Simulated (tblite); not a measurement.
Species: C4H6Cl (doublet state).
Z-matrix (Å and degrees, GFN2-xTB geometry), rows numbered from 1:
```
C 
C   1  1.3649
C   2  1.3844  1  124.15
C   3  1.4630  2  123.19  1  -177.95
Cl  4  1.8379  3  109.26  2    98.61
H   1  1.0745  2  121.57  3  -179.74
H   1  1.0762  2  121.05  3     0.42
H   2  1.0833  1  118.41  3   179.32
H   3  1.0797  2  119.16  1    -2.96
H   4  1.0882  3  113.07  2   -18.09
H   4  1.0884  3  113.27  2  -145.72
```

Computed with GFN2-xTB (tblite): harmonic, unscaled wavenumbers at the GFN2-xTB geometry, gas phase. The method is semi-empirical: single wavenumbers can be off by several per cent or more. One conformer, not necessarily the lowest. Open shells enter through the occupations alone, without spin polarisation, and single modes of such species can be off by tens of per cent.

Harmonic wavenumbers (cm⁻¹): 66.5, 142.3, 282.1, 305.2, 497.1, 534.0, 587.2, 746.3, 798.0, 880.9, 942.2, 985.1, 1077.4, 1149.1, 1186.3, 1247.4, 1266.6, 1323.1, 1423.0, 1450.7, 1496.8, 2987.6, 3000.2, 3049.9, 3089.5, 3114.1, 3153.4.

A = 12907, B = 1665, C = 1583 MHz; mass 89.016 u (most abundant isotopes); point group C1, symmetry number 1; spin multiplicity 2.

**Question.** Zero-point energy?

**Answer.** ½Σν̃ = 18391 cm⁻¹ = 220.01 kJ/mol.

**Question.** Entropy at 200 K, 1 bar (ideal gas, RRHO, classical rotation)?

**Answer.** Translation 156.54, rotation 106.52, vibration 33.37, spin (R ln 2) 5.76: S = 302.2 J/(mol K).

**Question.** And Cp and H(200 K) − H(0)?

**Answer.** Cp = 72.96 J/(mol K), of which vibrations give 39.70 (their classical limit is 27 R = 224.5); H(200 K) − H(0) = 10.42 kJ/mol without the zero-point energy, 3.77 from vibrations.

**Question.** Blend soft modes into free rotors: weight 1/[1 + (100 cm⁻¹/ν̃)⁴] for the oscillator and the rest for a rotor with moment μB/(μ + B), μ = h/(8π²ν), B = 10⁻⁴⁴ kg m². What vibrational entropy results?

**Answer.** 31.39 J/(mol K) in place of 33.37, which changes −T·S at 200 K by +0.40 kJ/mol.

**Question.** What must be added to the electronic energy to get the Gibbs energy at 200 K and 1 bar?

**Answer.** ZPE + [H(200 K) − H(0)] − T·S = 220.01 + 10.42 − 60.44 = 169.99 kJ/mol.

Hindered rotation and anharmonicity are outside this model. Other conformers, if any are populated, would add a mixing term that is left out. The structure is chiral; the term R ln 2 for an equal mix with its mirror image is left out.

Timing: the GFN2-xTB harmonic vibrations run behind this (11 atoms in its input) took 0.59 s of wall time on one thread of Intel Xeon at 2.5 GHz. The host was shared, so the time is rough.
